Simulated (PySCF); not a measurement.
Gas-phase reaction: 4 HCO + C4H6 (cyclic) → C4H2 + 4 HCHO (formaldehyde)

Energies from PySCF (xtb for GFN2), thermal terms from the rigid-rotor harmonic-oscillator model, ideal gas at 1 bar. The comparison is the NASA 1993 polynomial table, which mixes measured and estimated data. After a fit of one offset per element over all species, the range-separated, M06-2X, PBE0/def2-QZVP and CCSD(T)/def2-TZVPP enthalpies, where run, lie to one side of the table for C4H2 (+23 kJ/mol): a fault of the table's entry, another state or a shared error of the levels is possible; this was not checked at source. † marks an energy on the PBE0/def2-TZVP geometry and frequencies; other levels use their own. CCSD(T) freezes the core. 6-31G* has spherical d functions here. Open shells (unrestricted): HCO (multiplicity 2); the rest are closed-shell singlets. GFN2 has no spin-polarisation term. B3LYP is the form with VWN-RPA correlation. CCSD(T) isn't extrapolated to the basis-set limit; its ΔH°(298 K) is -273.3 kJ in def2-SVP and -292.4 kJ in def2-TZVPP. The harmonic model lacks anharmonicity and excited electronic states, which grow with temperature; levels with a mode under 35 cm⁻¹ are left out. The table's entry may be an old estimate for HCO, C4H6 (cyclic), C4H2 (not checked at source).

```json
[
 {"level": "table", "ΔH°(298 K), kJ": "-309.0", "minus table": "-", "ΔG°(1000 K), kJ": "-277.6"},
 {"level": "B3LYP/6-31G*", "ΔH°(298 K), kJ": "-269.2", "minus table": "39.8", "ΔG°(1000 K), kJ": "-229.9"},
 {"level": "BLYP/def2-TZVP†", "ΔH°(298 K), kJ": "-299.6", "minus table": "9.4", "ΔG°(1000 K), kJ": "-263.7"},
 {"level": "CCSD(T)/def2-SVP†", "ΔH°(298 K), kJ": "-273.3", "minus table": "35.7", "ΔG°(1000 K), kJ": "-237.4"},
 {"level": "CCSD(T)/def2-TZVPP†", "ΔH°(298 K), kJ": "-292.4", "minus table": "16.6", "ΔG°(1000 K), kJ": "-256.5"},
 {"level": "GFN2-xTB", "ΔH°(298 K), kJ": "-500.5", "minus table": "-191.5", "ΔG°(1000 K), kJ": "-476.6"},
 {"level": "HF/def2-TZVP†", "ΔH°(298 K), kJ": "-181.6", "minus table": "127.4", "ΔG°(1000 K), kJ": "-145.7"},
 {"level": "PBE/def2-TZVP†", "ΔH°(298 K), kJ": "-260.0", "minus table": "49.0", "ΔG°(1000 K), kJ": "-224.1"},
 {"level": "PBE0/def2-QZVP†", "ΔH°(298 K), kJ": "-242.9", "minus table": "66.1", "ΔG°(1000 K), kJ": "-207.1"},
 {"level": "PBE0/def2-SVP†", "ΔH°(298 K), kJ": "-223.6", "minus table": "85.4", "ΔG°(1000 K), kJ": "-187.7"},
 {"level": "ωB97M-V/def2-TZVP†", "ΔH°(298 K), kJ": "-276.1", "minus table": "32.9", "ΔG°(1000 K), kJ": "-240.2"},
 {"level": "ωB97X-V/def2-TZVP†", "ΔH°(298 K), kJ": "-248.4", "minus table": "60.6", "ΔG°(1000 K), kJ": "-212.6"}
]
```
